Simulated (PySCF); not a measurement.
# One shape, several levels: H2SO4 (sulfuric acid)

Aim: a comparison of 6 runs (HF/3-21G, HF/6-311+G**, HF/def2-TZVP, PBE0/6-31G*, B3LYP/6-31G*, MP2/6-31G*) of H2SO4 (sulfuric acid). 

Program for the calculation: PySCF 2.14.0.

### Step 1. Starting point

H2SO4: 7 atoms, total charge 0, spin state singlet. As SMILES, `O=S(=O)(O)O`. The shape is that of a PBE0-D4/def2-TZVP optimisation. This is one conformer, not always the lowest.

Bond lengths: O1–S2 1.409 Å, S2–O3 1.426 Å, S2–O4 1.579 Å, S2–O5 1.580 Å, O4–H6 0.966 Å, O5–H7 0.966 Å. Angles: O1–S2–O3 123.8°, O1–S2–O4 106.4°, O1–S2–O5 106.5°, O3–S2–O4 108.0°, O3–S2–O5 107.9°, O4–S2–O5 102.2°, S2–O4–H6 108.8°, S2–O5–H7 108.8°.

### Step 2. Energy and forces at HF/3-21G (run 1)

Input file job.py:

```python
import pyscf.grad
from pyscf import gto

mol = gto.M(
    atom='''
O      0.715375    -2.989773     1.611577
S     -0.047583    -0.887812     0.166466
O     -1.778648    -1.032150    -1.892995
O     -1.085081     1.135026     2.100393
O      2.450030     0.412792    -0.824658
H     -2.354731     2.149979     1.268176
H      2.100638     1.211957    -2.428978
''',
    unit='bohr',
    max_memory=1860,
    basis='3-21g',
    spin=0,
    verbose=4,
)

calc0 = mol.RHF()
calc0.conv_tol = 1e-10
calc0.kernel()
if not calc0.converged:
    calc0 = calc0.newton().run(calc0.mo_coeff, calc0.mo_occ)

energy = calc0.e_tot
print(f'total energy: {energy:.8f} hartree')
grad = calc0.Gradients().kernel()
calc0.analyze()
```

On the command line:

```console
OMP_NUM_THREADS=1 python job.py
```

Standard output:

```text
PySCF version 2.14.0

[... 63 lines left out ...]
converged SCF energy = -694.205791719576
[... 19 lines left out ...]
Two-electron Coulomb Energy =          608.177865120112415
[... 7 lines left out ...]
MO #5   energy= -20.4771971455557  occ= 2
[... 5 lines left out ...]
MO #11  energy= -1.47366279928242  occ= 2
[... 5 lines left out ...]
MO #17  energy= -0.734403927333484 occ= 2
[... 5 lines left out ...]
MO #23  energy= -0.530746970060022 occ= 2
[... 5 lines left out ...]
MO #29  energy= 0.290304730609604  occ= 0
[... 5 lines left out ...]
MO #35  energy= 0.758247608893586  occ= 0
[... 5 lines left out ...]
MO #41  energy= 1.83666356936493   occ= 0
[... 5 lines left out ...]
MO #47  energy= 2.01269687473206   occ= 0
[... 5 lines left out ...]
MO #53  energy= 3.73742219784839   occ= 0
[... 24 lines left out ...]
pop of  2 O 1s            1.99979
pop of  2 O 2s            1.81002
pop of  2 O 3s            0.00632
pop of  2 O 2px           1.62655
pop of  2 O 2py           1.81908
pop of  2 O 2pz           1.54580
pop of  2 O 3px           0.00299
pop of  2 O 3py           0.00304
pop of  2 O 3pz           0.00288
pop of  3 O 1s            1.99981
pop of  3 O 2s            1.69366
pop of  3 O 3s            0.00419
pop of  3 O 2px           1.66169
pop of  3 O 2py           1.57038
pop of  3 O 2pz           1.68418
pop of  3 O 3px           0.00192
pop of  3 O 3py           0.00261
pop of  3 O 3pz           0.00366
pop of  4 O 1s            1.99981
pop of  4 O 2s            1.69373
pop of  4 O 3s            0.00419
pop of  4 O 2px           1.61287
pop of  4 O 2py           1.75728
pop of  4 O 2pz           1.54649
pop of  4 O 3px           0.00426
pop of  4 O 3py           0.00229
pop of  4 O 3pz           0.00164
pop of  5 H 1s            0.64504
pop of  5 H 2s            0.01396
pop of  6 H 1s            0.64489
pop of  6 H 2s            0.01398
 ** Mulliken atomic charges  **
charge of    0O =     -0.76281
charge of    1S =      2.14183
charge of    2O =     -0.81649
charge of    3O =     -0.62210
charge of    4O =     -0.62256
charge of    5H =      0.34100
charge of    6H =      0.34112
Dipole moment(X, Y, Z, Debye): -0.95576,  4.35257, -2.26774
```

It took 3.9 s on 1 thread of Intel Xeon at 2.70GHz, shared host; peak memory 0.13 GiB.

### Step 3. Energy and forces at HF/6-311+G(d,p) (run 2)

Input file job.py:

```python
import pyscf.grad
from pyscf import gto

system = gto.Mole()
system.atom = '''
O      0.378560    -1.582120     0.852810
S     -0.025180    -0.469810     0.088090
O     -0.941220    -0.546190    -1.001730
O     -0.574200     0.600630     1.111480
O      1.296500     0.218440    -0.436390
H     -1.246070     1.137720     0.671090
H      1.111610     0.641340    -1.285360
'''
system.verbose = 4
system.max_memory = 1860
system.spin = 0
system.basis = '6-311+g**'
system.build()

myscf = system.RHF()
myscf.conv_tol = 1e-10
myscf.kernel()
if not myscf.converged:
    myscf = myscf.newton().run(myscf.mo_coeff, myscf.mo_occ)

e_tot = myscf.e_tot
print('E = %.10f Eh' % e_tot)
grad = myscf.Gradients().kernel()
myscf.analyze()
```

On the command line:

```console
OMP_NUM_THREADS=1 python job.py
```

Standard output:

```text
PySCF version 2.14.0

[... 82 lines left out ...]
Two-electron Energy =                  551.297894884985908
[... 13 lines left out ...]
MO #10  energy= -1.59749438589658  occ= 2
[... 11 lines left out ...]
MO #22  energy= -0.573909386852819 occ= 2
[... 11 lines left out ...]
MO #34  energy= 0.246891454505429  occ= 0
[... 11 lines left out ...]
MO #46  energy= 0.373220863647366  occ= 0
[... 11 lines left out ...]
MO #58  energy= 0.879319990425668  occ= 0
[... 11 lines left out ...]
MO #70  energy= 1.36207418690822   occ= 0
[... 11 lines left out ...]
MO #82  energy= 1.95086987173217   occ= 0
[... 11 lines left out ...]
MO #94  energy= 3.18682354072214   occ= 0
[... 11 lines left out ...]
MO #106 energy= 3.95128360728119   occ= 0
[... 11 lines left out ...]
MO #118 energy= 5.77804353833938   occ= 0
[... 11 lines left out ...]
MO #130 energy= 192.469360113664   occ= 0
[... 101 lines left out ...]
pop of  4 O 4s            0.00238
pop of  4 O 5s            0.00096
pop of  4 O 2px           1.62845
pop of  4 O 2py           1.75769
pop of  4 O 2pz           1.56533
pop of  4 O 3px           0.00335
pop of  4 O 3py           0.00677
pop of  4 O 3pz           0.00796
pop of  4 O 4px           0.00464
pop of  4 O 4py           0.00385
pop of  4 O 4pz           0.00365
pop of  4 O 5px           0.00042
pop of  4 O 5py           0.00068
pop of  4 O 5pz           0.00045
pop of  4 O 3dxy          0.00308
pop of  4 O 3dyz          0.00128
pop of  4 O 3dz^2         0.00209
pop of  4 O 3dxz          0.00268
pop of  4 O 3dx2-y2       0.00263
pop of  5 H 1s            0.59582
pop of  5 H 2s            0.01085
pop of  5 H 3s            0.00679
pop of  5 H 2px           0.00232
pop of  5 H 2py           0.00211
pop of  5 H 2pz           0.00134
pop of  6 H 1s            0.59562
pop of  6 H 2s            0.01085
pop of  6 H 3s            0.00680
pop of  6 H 2px           0.00149
pop of  6 H 2py           0.00204
pop of  6 H 2pz           0.00225
 ** Mulliken atomic charges  **
charge of    0O =     -0.82408
charge of    1S =      2.30750
charge of    2O =     -0.87451
charge of    3O =     -0.68512
charge of    4O =     -0.68551
charge of    5H =      0.38076
charge of    6H =      0.38095
Dipole moment(X, Y, Z, Debye): -0.59240,  4.06204, -1.75070
```

Wall time 22 s (1 thread of Intel Xeon at 2.70GHz, shared host); peak memory 0.39 GiB.

Runs 3 to 5 aren't shown in full; the table further down has their settings and results.

### Step 4. Energy and forces at MP2/6-31G(d) (spherical functions) (run 6)

Input file input.py:

```python
import pyscf.grad
from pyscf import gto, mp

molecule = gto.Mole()
molecule.atom = '''
O    0.378560  -1.582120   0.852810
S   -0.025180  -0.469810   0.088090
O   -0.941220  -0.546190  -1.001730
O   -0.574200   0.600630   1.111480
O    1.296500   0.218440  -0.436390
H   -1.246070   1.137720   0.671090
H    1.111610   0.641340  -1.285360
'''
molecule.verbose = 4
molecule.spin = 0
molecule.basis = '6-31g*'
molecule.max_memory = 1860
molecule.build()

mf = molecule.RHF()
mf.conv_tol = 1e-10
mf.kernel()
if not mf.converged:
    mf = mf.newton().run(mf.mo_coeff, mf.mo_occ)

pt = mp.MP2(mf, frozen=9).run()
e_tot = pt.e_tot
print('E = %.10f Eh' % e_tot)
grad = pt.Gradients().kernel()
dip = mf.dip_moment()
pop, q = mf.mulliken_pop()
```

On the command line:

```console
OMP_NUM_THREADS=1 python input.py
```

Standard output:

```text
PySCF version 2.14.0

[... 63 lines left out ...]
converged SCF energy = -698.030755940182
[... 19 lines left out ...]
Dipole moment(X, Y, Z, Debye): -0.64156,  4.09202, -1.81758
[... 47 lines left out ...]
pop of  3 O 1s            1.99787
pop of  3 O 2s            0.90243
pop of  3 O 3s            0.98657
pop of  3 O 2px           0.98739
pop of  3 O 2py           0.93969
pop of  3 O 2pz           0.97561
pop of  3 O 3px           0.67429
pop of  3 O 3py           0.61700
pop of  3 O 3pz           0.65626
pop of  3 O 3dxy          0.00365
pop of  3 O 3dyz          0.01245
pop of  3 O 3dz^2         0.00472
pop of  3 O 3dxz          0.01014
pop of  3 O 3dx2-y2       0.00166
pop of  4 O 1s            1.99787
pop of  4 O 2s            0.90233
pop of  4 O 3s            0.98684
pop of  4 O 2px           0.93644
pop of  4 O 2py           1.03592
pop of  4 O 2pz           0.93034
pop of  4 O 3px           0.61474
pop of  4 O 3py           0.70532
pop of  4 O 3pz           0.62816
pop of  4 O 3dxy          0.00759
pop of  4 O 3dyz          0.00418
pop of  4 O 3dz^2         0.00720
pop of  4 O 3dxz          0.00720
pop of  4 O 3dx2-y2       0.00644
pop of  5 H 1s            0.43774
pop of  5 H 2s            0.05190
pop of  6 H 1s            0.43757
pop of  6 H 2s            0.05184
 ** Mulliken atomic charges  **
charge of    0O =     -0.61165
charge of    1S =      1.81826
charge of    2O =     -0.68729
charge of    3O =     -0.76972
charge of    4O =     -0.77055
charge of    5H =      0.51036
charge of    6H =      0.51058
```

Wall time 14 s (1 thread of Intel Xeon at 2.70GHz, shared host); peak memory 0.43 GiB.

### Step 5. All runs side by side

```
run                               level  integration grid  Cartesian functions  energy (Eh)  dipole moment (D) of the reference  HOMO energy (eV)  LUMO energy (eV)  wall time
  1                            HF/3-21G                 –                   no  -694.205792                                5.00            -13.67              4.72      3.9 s
  2                        HF/6-311+G**                 –                   no  -698.149343                                4.46            -14.05              1.23       22 s
  3                        HF/def2-TZVP                 –                   no  -698.275485                                4.34            -13.94              2.72       71 s
  4   PBE0/6-31G* (spherical functions)                 5                   no  -699.739797                                4.17             -9.40              0.78       37 s
  5  B3LYP/6-31G* (Cartesian functions)                 5                  yes  -700.195373                                4.12             -9.06              0.33       34 s
  6    MP2/6-31G* (spherical functions)                 –                   no  -698.876667                                4.52            -13.83              4.42       14 s
```

### Step 6. Summary of results

| quantity | value |
| --- | --- |
| run 6: total energy | -698.87667 Eh |
| run 6: dipole moment (Hartree–Fock density) | 4.52 D |
| run 6: HOMO energy (Hartree–Fock orbitals) | -13.83 eV |
| run 6: LUMO energy (Hartree–Fock orbitals) | 4.42 eV |
| run 6: HOMO–LUMO gap (Hartree–Fock orbitals) | 18.26 eV |
| run 6: correlation energy (9 core orbitals frozen) | -845.9 mEh |
| run 6: largest force on an atom | 2.385 eV/Å |

**Reading.** Over runs 1, 2, 3, 4, 5 the dipole moment (its size) runs from 4.12 D (B3LYP/6-31G*) to 5.00 D (HF/3-21G). The two ends differ in method and basis. Over runs 1, 2, 3, 4, 5 the HOMO–LUMO gap runs from 9.39 eV (B3LYP/6-31G*) to 18.38 eV (HF/3-21G). Totals of different functionals can't be ranked against each other. All runs together took 3 min, the longest 71 s.
